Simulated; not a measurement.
**Which isomer of C2H8B− gives these data?**

These gas-phase data were calculated for one isomer of C2H8B− at B3LYP-D3(BJ)/def2-SVPD (harmonic, unscaled wavenumbers; equilibrium rotational constants with average atomic masses):

```
rotational constants            : 27.33, 7.891, 7.01 GHz
all wavenumbers above 1500 cm⁻¹ : 3046, 3013, 2950, 2946, 2924, 2218, 2200, 2195
```

Candidates:

(1) `C[BH2-]C`, a singlet
(2) `[BH3-]CC`, a singlet

Question: Which candidate do the data belong to?

Answer: Candidate (2). 5 modes lie between 2750 and 3290 cm⁻¹, one for each C–H bond, while (1) has 6.

The same quantities for all candidates:

|  | rotational constants (GHz) | wavenumbers above 1500 cm⁻¹ | E above the lowest, B3LYP-D3(BJ)/def2-SVPD (kcal/mol) |
| --- | --- | --- | --- |
| (1) | 25.89, 7.402, 6.539 | 2993, 2990, 2975, 2971, 2931, 2926, 2168, 2150 | 0.0 |
| (2) | 27.33, 7.891, 7.01 | 3046, 3013, 2950, 2946, 2924, 2218, 2200, 2195 | 5.8 |

Programs: an electronic-structure code.

Timing: 4 timed runs behind this (inputs of 11 atoms) needed 6 to 73 s of wall time each, on 2 threads of Arm Neoverse V2. The hosts were shared, so the times are rough. The program was a development build.
